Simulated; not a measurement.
The molecule CS, closed-shell singlet (the spin of the measured ground state).

D_e counts from the fitted minimum to each atom's lowest state at the same level, without counterpoise. The singlet is restricted.

Correlated levels freeze the cores.

Run with an electronic-structure code (Gaussian basis) for Hartree–Fock, density functionals and correlated methods.

**Question.** Give the bond energy D_e at the level PBE/def2-TZVPP.

**Answer.** 7.80 eV

**Question.** What is the computed bond energy D_e (CCSD(T)/def2-QZVPP)?

**Answer.** 7.27 eV

**Question.** Give the bond energy D_e at the level r2SCAN/def2-TZVPP.

**Answer.** 7.32 eV

The program is a code for electronic structure.
